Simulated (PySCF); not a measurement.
A series of related open-shell species. All by UKS B3LYP (pcH-1 on C F H N) in PySCF, non-relativistic with spin–orbit coupling as a perturbation, on GFN2-xTB geometries; isolated species, one conformer each; SCF stability not tested in every run. Couplings are magnitudes for isotopes of over 50 % abundance, averaged over nuclei equivalent by connectivity (but not across a short bond from an atom whose three angles sum to over 350°); populations are Mulliken's. The geometries weren't refined by DFT: couplings that depend on bond lengths, twists or pyramidal angles can differ widely from those at the functional's own minimum.

```json
{"species": "N#C[C](F)F", "change": "X = H replaced by CN", "⟨S²⟩": "0.764", "g1": "2.0020", "g2": "2.0042", "g3": "2.0056", "largest spin population on": "carbon bonded to C and 2 F (0.67)", "largest couplings": "2 × 19F 121 MHz, 1 × 14N 10 MHz"}
{"species": "C[C](F)F", "change": "X = H replaced by CH3", "⟨S²⟩": "0.752", "g1": "2.0019", "g2": "2.0046", "g3": "2.0049", "largest spin population on": "carbon bonded to C and 2 F (0.85)", "largest couplings": "2 × 19F 234 MHz, 3 × 1H 50 MHz"}
```

Problem. Predict the same entries for `C#C[C](F)F` [radical] (X = H replaced by ethynyl).

Solution. ⟨S²⟩: 0.768; g1: 2.0019; g2: 2.0043; g3: 2.0046; largest spin population on: carbon bonded to C and 2 F (0.62); largest couplings: 2 × 19F 107 MHz, 1 × 1H 44 MHz. The Mulliken spin populations are largest on C3 (+0.62), C1 (+0.56) and C2 (-0.25). The positive populations add up to 1.27 and the negative ones to -0.27, together 2S = 1. The angles at C3 add up to 360.0°, so it is planar. (Numbering: [CH:1]#[C:2][C:3]([F:4])[F:5] (hydrogens: H6 on C1).)

Problem. How many first-order lines does each doublet give under fast tumbling, over what width, and where is its centre at 9.5 GHz?

Solution. 
```tsv
species	lines	width (mT)	centre (mT)
C#C[C](F)F	6	9.2	338.77
N#C[C](F)F	9	9.3	338.71
C[C](F)F	12	22.0	338.73
```

Splittings under 0.05 mT aren't counted.

Means can hide wide spreads in the frozen geometry: C[C](F)F, 3 × 1H from 16 to 118 MHz (mean 50).

Cost: 3 timed runs behind this (inputs of 5 to 7 atoms) took 27 to 51 s of wall time each, on one thread of Arm Neoverse V1 or Intel Xeon at 2.5 GHz. The hosts were shared, so the times are rough.
